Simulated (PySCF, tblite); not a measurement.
# N2H4: protonation, NMR shifts

What do calculations give for the protonation, NMR shifts of N2H4 (`NN`)?

Programs: tblite 0.8.0 and PySCF 2.14.0, with routines of our own; each step states its level. All values are computed. Atoms count from 0.

## Step 1: The starting structure

6 atoms, charge 0, multiplicity 1; geometry from: start built from the parent or by distance geometry.

## Step 2: Optimising the geometry with GFN2-xTB

The job: settings as JSON, then the geometry in Å.

```
{"job": {"kind": "relax", "xc": "GFN2-xTB", "basis": "xTB"}, "charge": 0, "multiplicity": 1}
N     -0.681500    -0.097600     0.322600
N      0.674800     0.068300     0.303300
H     -1.092300     0.796300    -0.025600
H     -1.014900    -0.847700    -0.315000
H      1.169900    -0.786200    -0.033800
H      0.950300     0.870800    -0.294700
```

Command:

```
OMP_NUM_THREADS=1 python redox_run.py task.json out
```

One launch serves the whole session: the jobs run in the order shown.

Output:

```text
step      E/eV     max force
  0    -212.33731    3.496
  1    -212.48056    0.725
  2    -212.49207    0.383
  3    -212.50122    0.318
  4    -212.51170    0.400
  5    -212.51894    0.329
  6    -212.52406    0.255
  7    -212.52988    0.299
  8    -212.54152    0.445
  9    -212.55874    0.608
 10    -212.57179    0.521
 11    -212.59693    0.485
 12    -212.61648    0.551
 13    -212.63978    0.858
 14    -212.65812    0.690
 15    -212.67731    0.561
 16    -212.69779    0.553
 17    -212.70980    0.378
 18    -212.71697    0.233
 19    -212.71866    0.229
 20    -212.71977    0.165
 21    -212.72075    0.085
 22    -212.72146    0.065
 23    -212.72178    0.054
 24    -212.72204    0.056
 25    -212.72226    0.045
 26    -212.72235    0.018
 27    -212.72237    0.010
 28    -212.72238    0.007
```

Along the way:

| step | energy from step 0 (eV) | largest force (eV/Å) |
| --- | --- | --- |
| 0 | 0.0000 | 3.4955 |
| 1 | -0.1432 | 0.7250 |
| 2 | -0.1548 | 0.3830 |
| 3 | -0.1639 | 0.3178 |
| 4 | -0.1744 | 0.3997 |
| 5 | -0.1816 | 0.3287 |
| 6 | -0.1867 | 0.2545 |
| 7 | -0.1926 | 0.2988 |
| 8 | -0.2042 | 0.4448 |
| 9 | -0.2214 | 0.6081 |
| 10 | -0.2345 | 0.5212 |
| 11 | -0.2596 | 0.4851 |
| 12 | -0.2792 | 0.5512 |
| 13 | -0.3025 | 0.8577 |
| 14 | -0.3208 | 0.6902 |
| 15 | -0.3400 | 0.5614 |
| 16 | -0.3605 | 0.5527 |
| 17 | -0.3725 | 0.3782 |
| 18 | -0.3797 | 0.2330 |
| 19 | -0.3813 | 0.2286 |
| 20 | -0.3825 | 0.1655 |
| 21 | -0.3834 | 0.0847 |
| 22 | -0.3842 | 0.0652 |
| 23 | -0.3845 | 0.0543 |
| 24 | -0.3847 | 0.0565 |
| 25 | -0.3850 | 0.0453 |
| 26 | -0.3850 | 0.0183 |
| 27 | -0.3851 | 0.0097 |
| 28 | -0.3851 | 0.0066 |

Close pairs (by a distance rule), those that changed most:

| bond | before (Å) | after (Å) | change (Å) |
| --- | --- | --- | --- |
| N0–N1 | 1.367 | 1.425 | +0.059 |
| N1–H4 | 1.044 | 1.016 | -0.028 |
| N0–H2 | 1.044 | 1.016 | -0.028 |
| N0–H3 | 1.039 | 1.022 | -0.018 |
| N1–H5 | 1.038 | 1.022 | -0.016 |

The final coordinates are the input of the step that follows.

## Step 3: Vibrational analysis with GFN2-xTB

The job: settings as JSON, then the geometry in Å.

```
{"job": {"kind": "ir", "xc": "GFN2-xTB", "basis": "xTB"}, "charge": 0, "multiplicity": 1}
N     -0.691215    -0.183292     0.219755
N      0.688077     0.175741     0.241768
H     -1.232672     0.656477     0.403105
H     -0.989831    -0.565888    -0.679376
H      1.224808    -0.670721     0.407006
H      1.007078     0.591663    -0.635407
```

Output:

```text
mode    cm-1     km/mol
  1     356.0     45.78
  2     911.5    104.80
  3     994.6    136.18
  4    1144.7      2.36
  5    1205.7     19.43
  6    1263.0     13.76
  7    1551.7     14.36
  8    1571.0     18.22
  9    3253.2     64.87
 10    3268.9     14.95
 11    3375.1      4.92
 12    3382.5      9.54
ZPE 133.252  H(298)-E 144.485  G(298)-E 75.436 kJ/mol  S 231.59 J/(mol K)
```

The strongest bands and the atoms that carry them (share of the mass-weighted mode):

| cm⁻¹ | km/mol | atoms |
| --- | --- | --- |
| 356 | 45.8 | H4 26 %, H2 26 %, H3 22 %, H5 22 % |
| 912 | 104.8 | N1 21 %, N0 21 %, H5 20 %, H3 19 % |
| 995 | 136.2 | H2 35 %, H4 35 % |
| 1206 | 19.4 | H3 25 %, H5 24 %, H2 15 %, H4 15 % |
| 1552 | 14.4 | H5 29 %, H3 27 %, H4 19 %, H2 17 % |
| 1571 | 18.2 | H2 30 %, H4 28 %, H3 19 %, H5 18 % |
| 3253 | 64.9 | H5 51 %, H3 43 % |
| 3269 | 14.9 | H3 50 %, H5 42 % |

## Step 4: Geometry optimisation at PBE0-D3(BJ)/def2-SVP

Settings changed since step 3:

```diff
@@ -1,2 +1,2 @@
-{"job": {"kind": "ir", "xc": "GFN2-xTB", "basis": "xTB"}, "charge": 0, "multiplicity": 1}
+{"job": {"xc": "PBE0", "basis": "def2-SVP", "d3": "d3bj", "grid": 1, "kind": "geom"}, "charge": 0, "multiplicity": 1}
 N     -0.691215    -0.183292     0.219755
```

Output:

```text
step   0  E = -111.65064568  max force = 0.014042
step   1  E = -111.64862004  max force = 0.022534
step   2  E = -111.65018238  max force = 0.010280
step   3  E = -111.65100629  max force = 0.004075
step   4  E = -111.65116637  max force = 0.001577
step   5  E = -111.65122208  max force = 0.001284
step   6  E = -111.65123724  max force = 0.000598
step   7  E = -111.65124050  max force = 0.000201
optimisation converged
```

It took 3.8 s on 1 thread of Arm Neoverse V1, shared host.

Step by step: (the energy doesn't fall at every step)

| step | energy from step 0 (eV) | largest force component (eV/Å) |
| --- | --- | --- |
| 0 | 0.0000 | 0.7221 |
| 1 | 0.0551 | 1.1587 |
| 2 | 0.0126 | 0.5286 |
| 3 | -0.0098 | 0.2095 |
| 4 | -0.0142 | 0.0811 |
| 5 | -0.0157 | 0.0660 |
| 6 | -0.0161 | 0.0308 |
| 7 | -0.0162 | 0.0103 |

Close pairs (by a distance rule), those that changed most:

| bond | before (Å) | after (Å) | change (Å) |
| --- | --- | --- | --- |
| N0–N1 | 1.425 | 1.402 | -0.023 |
| N1–H4 | 1.016 | 1.017 | +0.001 |
| N0–H2 | 1.016 | 1.017 | +0.001 |
| N1–H5 | 1.022 | 1.021 | -0.001 |
| N0–H3 | 1.022 | 1.021 | -0.001 |

The end geometry stands in the next job.

| at the end point | value |
| --- | --- |
| point group (found at 0.08 Å tolerance) | C2 |
| rotational constants (GHz, main isotopes) | 146.1, 24.996, 24.950 |
| dipole moment (D) | 2.02 |

## Step 5: Harmonic vibrations (N2H4): PBE0-D3(BJ)/def2-SVP

The job: settings as JSON, then the geometry in Å.

```
{"job": {"xc": "PBE0", "basis": "def2-SVP", "d3": "d3bj", "grid": 2, "kind": "hessian"}, "charge": 0, "multiplicity": 1}
N      0.541370    -0.427655     0.247175
N     -0.539531     0.462981     0.177760
H      0.203706    -1.334289     0.560684
H      1.010997    -0.568330    -0.648480
H     -0.202234     1.407059     0.348773
H     -1.008263     0.464329    -0.729341
```

Output:

```text
coarse grid: 4608 points
cycle   1  E = -111.6223302730  dE =  8.033e-02  |g| = 3.181e-01  |ddm| = 2.219e+00
cycle   2  E = -111.6225420141  dE = -2.117e-04  |g| = 3.263e-01  |ddm| = 5.315e-01
cycle   3  E = -111.6455902590  dE = -2.305e-02  |g| = 3.892e-02  |ddm| = 2.720e-01
cycle   4  E = -111.6458917216  dE = -3.015e-04  |g| = 3.499e-03  |ddm| = 3.340e-02
cycle   5  E = -111.6458943985  dE = -2.677e-06  |g| = 5.156e-04  |ddm| = 3.832e-03
final grid: 43472 points
cycle   6  E = -111.6512414216  dE = -8.079e-06  |g| = 6.303e-03  |ddm| = 1.125e-02
cycle   7  E = -111.6512377553  dE =  3.666e-06  |g| = 7.575e-03  |ddm| = 1.065e-02
cycle   8  E = -111.6512502278  dE = -1.247e-05  |g| = 1.608e-04  |ddm| = 5.775e-03
cycle   9  E = -111.6512502328  dE = -5.039e-09  |g| = 1.938e-05  |ddm| = 1.555e-04
cycle  10  E = -111.6512502329  dE = -1.194e-10  |g| = 6.222e-06  |ddm| = 3.626e-05
cycle  11  E = -111.6512502329  dE = -7.134e-12  |g| = 2.298e-06  |ddm| = 5.605e-06
converged SCF energy = -111.6512502329

mode    cm-1
  1     484.7
  2     785.8
  3     943.7
  4    1178.7
  5    1305.4
  6    1336.2
  7    1668.8
  8    1681.6
  9    3482.5
 10    3489.3
 11    3595.6
 12    3600.9
ZPE 140.880  H(298)-E 151.866  G(298)-E 83.352 kJ/mol  S 229.80 J/(mol K)
```

Run time: 13 s. Hardware: 1 thread of Arm Neoverse V1, shared host; peak memory 0.63 GiB.

Zero-point energy 140.88 kJ/mol (xTB gave 133.25).

## Step 6: Single point (N₂H₄): wB97X-D3(BJ)/def2-TZVP

Geometry: PBE0-D3(BJ)/def2-SVP.

The job: settings as JSON, then the geometry in Å.

```
{"job": {"kind": "sp", "xc": "wB97X", "basis": "def2-TZVP", "d3": "d3bj", "grid": 2}, "charge": 0, "multiplicity": 1}
N      0.541370    -0.427655     0.247175
N     -0.539531     0.462981     0.177760
H      0.203706    -1.334289     0.560684
H      1.010997    -0.568330    -0.648480
H     -0.202234     1.407059     0.348773
H     -1.008263     0.464329    -0.729341
```

Output:

```text
coarse grid: 4608 points
cycle   1  E = -111.9412051820  dE =  5.356e-02  |g| = 2.883e-01  |ddm| = 1.565e+00
cycle   2  E = -111.9569832269  dE = -1.578e-02  |g| = 1.637e-01  |ddm| = 3.753e-01
cycle   3  E = -111.9616984815  dE = -4.715e-03  |g| = 3.991e-02  |ddm| = 1.001e-01
cycle   4  E = -111.9620290696  dE = -3.306e-04  |g| = 8.080e-03  |ddm| = 3.265e-02
cycle   5  E = -111.9620522892  dE = -2.322e-05  |g| = 1.381e-03  |ddm| = 1.410e-02
cycle   6  E = -111.9620535338  dE = -1.245e-06  |g| = 3.277e-04  |ddm| = 4.267e-03
final grid: 43472 points
cycle   7  E = -111.9523754241  dE = -2.037e-05  |g| = 2.477e-03  |ddm| = 1.133e-02
cycle   8  E = -111.9523761532  dE = -7.291e-07  |g| = 1.990e-03  |ddm| = 2.685e-03
cycle   9  E = -111.9523769081  dE = -7.549e-07  |g| = 2.057e-04  |ddm| = 1.099e-03
cycle  10  E = -111.9523769357  dE = -2.762e-08  |g| = 5.473e-05  |ddm| = 4.298e-04
cycle  11  E = -111.9523769385  dE = -2.782e-09  |g| = 1.616e-05  |ddm| = 1.909e-04
converged SCF energy = -111.9523769385
```

Run time: 1.2 s. Hardware: 1 thread of Arm Neoverse V1, shared host.

## Step 7: Geometry optimisation with GFN2-xTB

This step treats N₂H₅+, `N[NH3+]`.

The job: settings as JSON, then the geometry in Å.

```
{"job": {"kind": "relax", "xc": "GFN2-xTB", "basis": "xTB"}, "charge": 1, "multiplicity": 1}
N      0.557600    -0.433800     0.241900
N     -0.550300     0.471600     0.154700
H      0.221200    -1.341900     0.563900
H      1.008500    -0.553700    -0.669100
H     -0.205500     1.403200     0.360100
H     -1.019300     0.462600    -0.738100
H      1.081800    -0.127000     1.074700
```

Output:

```text
step      E/eV     max force
  0    -214.28978    0.936
  1    -214.33140    0.714
  2    -214.38835    0.723
  3    -214.41187    0.593
  4    -214.42742    0.384
  5    -214.43290    0.244
  6    -214.43637    0.212
  7    -214.44009    0.245
  8    -214.44325    0.169
  9    -214.44550    0.151
 10    -214.44680    0.112
 11    -214.44784    0.105
 12    -214.44927    0.120
 13    -214.45127    0.184
 14    -214.45364    0.229
 15    -214.45626    0.222
 16    -214.45942    0.197
 17    -214.46393    0.269
 18    -214.46921    0.230
 19    -214.47181    0.136
 20    -214.47258    0.064
 21    -214.47314    0.083
 22    -214.47336    0.039
 23    -214.47349    0.033
 24    -214.47360    0.037
 25    -214.47369    0.026
 26    -214.47372    0.014
 27    -214.47373    0.012
 28    -214.47374    0.010
 29    -214.47375    0.011
 30    -214.47375    0.006
```

Step by step:

| step | energy from step 0 (eV) | largest force (eV/Å) |
| --- | --- | --- |
| 0 | 0.0000 | 0.9360 |
| 1 | -0.0416 | 0.7137 |
| 2 | -0.0986 | 0.7234 |
| 3 | -0.1221 | 0.5926 |
| 4 | -0.1376 | 0.3840 |
| 5 | -0.1431 | 0.2442 |
| 6 | -0.1466 | 0.2122 |
| 7 | -0.1503 | 0.2449 |
| 8 | -0.1535 | 0.1694 |
| 9 | -0.1557 | 0.1505 |
| 10 | -0.1570 | 0.1123 |
| 11 | -0.1581 | 0.1046 |
| 12 | -0.1595 | 0.1199 |
| 13 | -0.1615 | 0.1839 |
| 14 | -0.1639 | 0.2294 |
| 15 | -0.1665 | 0.2218 |
| 16 | -0.1696 | 0.1965 |
| 17 | -0.1741 | 0.2686 |
| 18 | -0.1794 | 0.2296 |
| 19 | -0.1820 | 0.1360 |
| 20 | -0.1828 | 0.0641 |
| 21 | -0.1834 | 0.0830 |
| 22 | -0.1836 | 0.0391 |
| 23 | -0.1837 | 0.0325 |
| 24 | -0.1838 | 0.0372 |
| 25 | -0.1839 | 0.0262 |
| 26 | -0.1839 | 0.0145 |
| 27 | -0.1839 | 0.0120 |
| 28 | -0.1840 | 0.0099 |
| 29 | -0.1840 | 0.0111 |
| 30 | -0.1840 | 0.0058 |

Distances of close pairs at the start and the end, largest changes first:

| bond | before (Å) | after (Å) | change (Å) |
| --- | --- | --- | --- |
| N0–H3 | 1.024 | 1.043 | +0.019 |
| N0–H2 | 1.021 | 1.036 | +0.016 |
| N1–H5 | 1.009 | 1.016 | +0.007 |
| N0–H6 | 1.031 | 1.036 | +0.006 |
| N0–N1 | 1.433 | 1.428 | -0.006 |
| N1–H4 | 1.014 | 1.016 | +0.002 |

The next job starts from the end point, and lists it.

## Step 8: Harmonic vibrations with GFN2-xTB

The job: settings as JSON, then the geometry in Å.

```
{"job": {"kind": "ir", "xc": "GFN2-xTB", "basis": "xTB"}, "charge": 1, "multiplicity": 1}
N      0.541269    -0.425685     0.260195
N     -0.519408     0.528728     0.205868
H      0.122233    -1.364399     0.391524
H      1.178904    -0.462015    -0.563989
H     -0.176467     1.483506     0.150792
H     -1.161464     0.348661    -0.560680
H      1.109030    -0.227759     1.104379
```

Output:

```text
mode    cm-1     km/mol
  1     336.0     52.50
  2     883.6    281.81
  3     942.1     49.75
  4    1043.5      8.43
  5    1079.7      0.62
  6    1256.7     23.18
  7    1392.9    170.27
  8    1410.8     72.05
  9    1417.9     99.57
 10    1503.4     37.32
 11    2996.1     41.14
 12    3121.8    124.85
 13    3144.2     53.08
 14    3372.1     22.17
 15    3405.7     37.94
ZPE 163.328  H(298)-E 174.763  G(298)-E 103.056 kJ/mol  S 240.51 J/(mol K)
```

Which atoms move in the most intense modes:

| cm⁻¹ | km/mol | atoms |
| --- | --- | --- |
| 336 | 52.5 | H5 30 %, H4 30 %, H2 13 %, H6 13 % |
| 884 | 281.8 | H5 32 %, H4 32 %, N1 21 % |
| 942 | 49.8 | H2 28 %, H6 28 %, H4 18 %, H5 18 % |
| 1393 | 170.3 | H6 37 %, H2 37 %, H3 13 % |
| 1411 | 72.0 | H3 50 %, H2 24 %, H6 21 % |
| 1418 | 99.6 | H6 34 %, H2 32 %, H3 29 % |
| 3122 | 124.8 | H6 48 %, H2 44 % |
| 3144 | 53.1 | H2 49 %, H6 45 % |

## Step 9: Optimising the geometry at PBE0-D3(BJ)/def2-SVP

This step treats N₂H₅+, `N[NH3+]`.

Settings changed since step 8:

```diff
@@ -1,2 +1,2 @@
-{"job": {"kind": "ir", "xc": "GFN2-xTB", "basis": "xTB"}, "charge": 1, "multiplicity": 1}
+{"job": {"xc": "PBE0", "basis": "def2-SVP", "d3": "d3bj", "grid": 1, "kind": "geom"}, "charge": 1, "multiplicity": 1}
 N      0.541269    -0.425685     0.260195
```

Output:

```text
step   0  E = -112.00042548  max force = 0.011450
step   1  E = -111.99351408  max force = 0.058273
step   2  E = -111.99903987  max force = 0.030198
step   3  E = -112.00119130  max force = 0.006006
step   4  E = -112.00137788  max force = 0.002215
step   5  E = -112.00140584  max force = 0.000428
step   6  E = -112.00140808  max force = 0.000072
optimisation converged
```

Wall time 4.6 s (1 thread of Arm Neoverse V1, shared host).

Step by step: (the energy doesn't fall at every step)

| step | energy from step 0 (eV) | largest force component (eV/Å) |
| --- | --- | --- |
| 0 | 0.0000 | 0.5888 |
| 1 | 0.1881 | 2.9965 |
| 2 | 0.0377 | 1.5528 |
| 3 | -0.0208 | 0.3088 |
| 4 | -0.0259 | 0.1139 |
| 5 | -0.0267 | 0.0220 |
| 6 | -0.0267 | 0.0037 |

Distances of close pairs at the start and the end, largest changes first:

| bond | before (Å) | after (Å) | change (Å) |
| --- | --- | --- | --- |
| N0–N1 | 1.428 | 1.414 | -0.014 |
| N0–H3 | 1.043 | 1.037 | -0.006 |
| N0–H6 | 1.036 | 1.032 | -0.005 |
| N0–H2 | 1.036 | 1.032 | -0.005 |
| N1–H4 | 1.016 | 1.021 | +0.005 |
| N1–H5 | 1.016 | 1.021 | +0.005 |

The next job starts from the end point, and lists it.

| at the end point | value |
| --- | --- |
| point group (found at 0.08 Å tolerance) | Cs |
| rotational constants (GHz, main isotopes) | 111.0, 23.354, 22.366 |

## Step 10: Harmonic vibrations (N2H5+): PBE0-D3(BJ)/def2-SVP

The job: settings as JSON, then the geometry in Å.

```
{"job": {"xc": "PBE0", "basis": "def2-SVP", "d3": "d3bj", "grid": 2, "kind": "hessian"}, "charge": 1, "multiplicity": 1}
N     -0.284627     0.301583     0.226451
N      0.865215    -0.363094    -0.259395
H     -1.052600     0.190813    -0.453395
H     -0.645020     0.013724     1.155126
H      1.639404    -0.216771     0.389475
H      0.670907    -1.362173    -0.336054
H     -0.098810     1.315564     0.265479
```

Output:

```text
coarse grid: 5224 points
cycle   1  E = -111.9718617343  dE =  4.139e-01  |g| = 3.260e-01  |ddm| = 2.282e+00
cycle   2  E = -111.9716415974  dE =  2.201e-04  |g| = 3.614e-01  |ddm| = 5.382e-01
cycle   3  E = -111.9976684556  dE = -2.603e-02  |g| = 4.336e-02  |ddm| = 2.526e-01
cycle   4  E = -111.9980186916  dE = -3.502e-04  |g| = 5.833e-03  |ddm| = 3.248e-02
cycle   5  E = -111.9980243340  dE = -5.642e-06  |g| = 2.265e-03  |ddm| = 5.788e-03
final grid: 48848 points
cycle   6  E = -112.0013965718  dE = -9.690e-06  |g| = 9.000e-03  |ddm| = 1.382e-02
cycle   7  E = -112.0013912529  dE =  5.319e-06  |g| = 1.037e-02  |ddm| = 1.345e-02
cycle   8  E = -112.0014140824  dE = -2.283e-05  |g| = 2.014e-04  |ddm| = 7.085e-03
cycle   9  E = -112.0014140896  dE = -7.139e-09  |g| = 5.809e-05  |ddm| = 1.781e-04
cycle  10  E = -112.0014140901  dE = -4.829e-10  |g| = 3.480e-05  |ddm| = 6.472e-05
cycle  11  E = -112.0014140903  dE = -2.453e-10  |g| = 1.245e-06  |ddm| = 2.198e-05
cycle  12  E = -112.0014140903  dE = -1.052e-12  |g| = 2.790e-07  |ddm| = 1.899e-06
converged SCF energy = -112.0014140903

mode    cm-1
  1     343.8
  2     860.0
  3    1069.4
  4    1108.9
  5    1199.8
  6    1429.4
  7    1565.3
  8    1626.1
  9    1638.2
 10    1675.7
 11    3339.1
 12    3446.3
 13    3477.6
 14    3530.8
 15    3635.2
ZPE 179.115  H(298)-E 190.392  G(298)-E 118.941 kJ/mol  S 239.65 J/(mol K)
```

Wall time 16 s (1 thread of Arm Neoverse V1, shared host); peak memory 0.74 GiB.

Zero-point energy 179.12 kJ/mol (xTB gave 163.33).

## Step 11: Single point (N2H5+): wB97X-D3(BJ)/def2-TZVP

Geometry: PBE0-D3(BJ)/def2-SVP.

Settings changed since step 10:

```diff
@@ -1,2 +1,2 @@
-{"job": {"xc": "PBE0", "basis": "def2-SVP", "d3": "d3bj", "grid": 2, "kind": "hessian"}, "charge": 1, "multiplicity": 1}
+{"job": {"kind": "sp", "xc": "wB97X", "basis": "def2-TZVP", "d3": "d3bj", "grid": 2}, "charge": 1, "multiplicity": 1}
 N     -0.284627     0.301583     0.226451
```

Output:

```text
coarse grid: 5224 points
cycle   1  E = -112.2595738436  dE =  4.614e-01  |g| = 4.361e-01  |ddm| = 1.580e+00
cycle   2  E = -112.2858877694  dE = -2.631e-02  |g| = 3.619e-01  |ddm| = 4.114e-01
cycle   3  E = -112.3084750952  dE = -2.259e-02  |g| = 3.790e-02  |ddm| = 1.480e-01
cycle   4  E = -112.3087444317  dE = -2.693e-04  |g| = 1.068e-02  |ddm| = 3.225e-02
cycle   5  E = -112.3087665485  dE = -2.212e-05  |g| = 4.410e-03  |ddm| = 9.470e-03
cycle   6  E = -112.3087706974  dE = -4.149e-06  |g| = 6.842e-04  |ddm| = 3.601e-03
final grid: 48848 points
cycle   7  E = -112.2973145687  dE = -2.575e-05  |g| = 2.482e-03  |ddm| = 1.120e-02
cycle   8  E = -112.2973153099  dE = -7.413e-07  |g| = 1.817e-03  |ddm| = 1.981e-03
cycle   9  E = -112.2973159046  dE = -5.946e-07  |g| = 2.041e-04  |ddm| = 8.320e-04
cycle  10  E = -112.2973159230  dE = -1.843e-08  |g| = 6.643e-05  |ddm| = 2.700e-04
cycle  11  E = -112.2973159250  dE = -2.044e-09  |g| = 3.505e-05  |ddm| = 1.142e-04
converged SCF energy = -112.2973159250
```

Run time: 1.2 s. Hardware: 1 thread of Arm Neoverse V1, shared host.

## Step 12: Single point (N₂H₄): wB97X-D3(BJ)/def2-TZVP in chloroform

Geometry: PBE0-D3(BJ)/def2-SVP.

The job: settings as JSON, then the geometry in Å.

```
{"job": {"kind": "sp", "xc": "wB97X", "basis": "def2-TZVP", "d3": "d3bj", "grid": 2, "solvent": "chloroform"}, "charge": 0, "multiplicity": 1}
N      0.541370    -0.427655     0.247175
N     -0.539531     0.462981     0.177760
H      0.203706    -1.334289     0.560684
H      1.010997    -0.568330    -0.648480
H     -0.202234     1.407059     0.348773
H     -1.008263     0.464329    -0.729341
```

Output:

```text
final grid: 43472 points
cycle   1  E = -111.9602357698  dE = -6.523e-04  |g| = 1.468e-02  |ddm| = 1.394e-01
cycle   2  E = -111.9603007500  dE = -6.498e-05  |g| = 9.729e-03  |ddm| = 3.492e-02
cycle   3  E = -111.9603223330  dE = -2.158e-05  |g| = 2.467e-03  |ddm| = 8.475e-03
cycle   4  E = -111.9603261804  dE = -3.847e-06  |g| = 6.121e-04  |ddm| = 7.077e-03
cycle   5  E = -111.9603265695  dE = -3.891e-07  |g| = 1.179e-04  |ddm| = 2.543e-03
cycle   6  E = -111.9603265871  dE = -1.765e-08  |g| = 2.014e-05  |ddm| = 9.046e-04
cycle   7  E = -111.9603265877  dE = -5.399e-10  |g| = 4.200e-06  |ddm| = 1.234e-04
converged SCF energy = -111.9603265877
```

It took 1.1 s on 1 thread of Arm Neoverse V1, shared host.

## Step 13: Single point (N₂H₅+): wB97X-D3(BJ)/def2-TZVP in chloroform

Geometry: PBE0-D3(BJ)/def2-SVP.

The job: settings as JSON, then the geometry in Å.

```
{"job": {"kind": "sp", "xc": "wB97X", "basis": "def2-TZVP", "d3": "d3bj", "grid": 2, "solvent": "chloroform"}, "charge": 1, "multiplicity": 1}
N     -0.284627     0.301583     0.226451
N      0.865215    -0.363094    -0.259395
H     -1.052600     0.190813    -0.453395
H     -0.645020     0.013724     1.155126
H      1.639404    -0.216771     0.389475
H      0.670907    -1.362173    -0.336054
H     -0.098810     1.315564     0.265479
```

Output:

```text
final grid: 48848 points
cycle   1  E = -112.3977982953  dE = -8.577e-04  |g| = 1.485e-02  |ddm| = 1.045e-01
cycle   2  E = -112.3978597285  dE = -6.143e-05  |g| = 1.138e-02  |ddm| = 2.859e-02
cycle   3  E = -112.3978842218  dE = -2.449e-05  |g| = 2.288e-03  |ddm| = 6.435e-03
cycle   4  E = -112.3978872274  dE = -3.006e-06  |g| = 4.746e-04  |ddm| = 5.280e-03
cycle   5  E = -112.3978874089  dE = -1.815e-07  |g| = 1.011e-04  |ddm| = 1.346e-03
cycle   6  E = -112.3978874179  dE = -8.987e-09  |g| = 2.043e-05  |ddm| = 4.606e-04
converged SCF energy = -112.3978874179
```

Wall time 1.2 s (1 thread of Arm Neoverse V1, shared host).

## Step 14: Single point (N2H4): wB97X-D3(BJ)/def2-TZVP in acetonitrile

Geometry: PBE0-D3(BJ)/def2-SVP.

The job: settings as JSON, then the geometry in Å.

```
{"job": {"kind": "sp", "xc": "wB97X", "basis": "def2-TZVP", "d3": "d3bj", "grid": 2, "solvent": "acetonitrile"}, "charge": 0, "multiplicity": 1}
N      0.541370    -0.427655     0.247175
N     -0.539531     0.462981     0.177760
H      0.203706    -1.334289     0.560684
H      1.010997    -0.568330    -0.648480
H     -0.202234     1.407059     0.348773
H     -1.008263     0.464329    -0.729341
```

Output:

```text
final grid: 43472 points
cycle   1  E = -111.9633470855  dE = -1.250e-03  |g| = 1.970e-02  |ddm| = 1.889e-01
cycle   2  E = -111.9634848524  dE = -1.378e-04  |g| = 1.264e-02  |ddm| = 5.576e-02
cycle   3  E = -111.9635241215  dE = -3.927e-05  |g| = 3.719e-03  |ddm| = 1.271e-02
cycle   4  E = -111.9635334153  dE = -9.294e-06  |g| = 8.193e-04  |ddm| = 1.241e-02
cycle   5  E = -111.9635341091  dE = -6.938e-07  |g| = 1.667e-04  |ddm| = 3.322e-03
cycle   6  E = -111.9635341441  dE = -3.494e-08  |g| = 2.719e-05  |ddm| = 1.243e-03
cycle   7  E = -111.9635341450  dE = -9.677e-10  |g| = 5.468e-06  |ddm| = 1.629e-04
converged SCF energy = -111.9635341450
```

Wall time 1.1 s (1 thread of Arm Neoverse V1, shared host).

[end of part 1 of 2]
